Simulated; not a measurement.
**Band gap of antiferromagnetic bcc Cr at several levels of theory**

No measured value is used here.

```
level (code)     value (eV)
---------------  ----------
LDA           0.00
BLYP          0.00
PBE           0.00
PBEsol        0.00
RPBE          0.00
r²SCAN        0.00
HSE06            ?
PBE0             ?
```

### Question
Some entries are withheld; supply them.

### Answer

- HSE06, value (eV): 0.11 (direct)
- PBE0, value (eV): 0.69 (direct)

Computed values are for a static lattice. A gap of zero means that the bands touch or overlap; how far they overlap is not shown. Spin-polarised runs: LDA (opposed moments), BLYP (opposed moments), PBE (opposed moments), PBEsol (opposed moments), RPBE (opposed moments), r²SCAN (opposed moments), HSE06 (opposed moments), PBE0 (opposed moments). LDA, BLYP, PBE, PBEsol, RPBE, r²SCAN, HSE06, PBE0: the commensurate order stands in for chromium's spin-density wave, and the size of the moments varies much between levels. Values are at the measured cell. Real chromium is a metal, so the gaps under HSE06 and PBE0 are false; they come with much too large moments. They are read on a 10×10×10 k mesh, against 20×20×20 for the other levels, and the small HSE06 gap may close on a denser one. Cutoffs also differ between the levels. The program's density-functional and Hartree–Fock values are scalar-relativistic unless marked +SOC, with PAW data made under PBE.
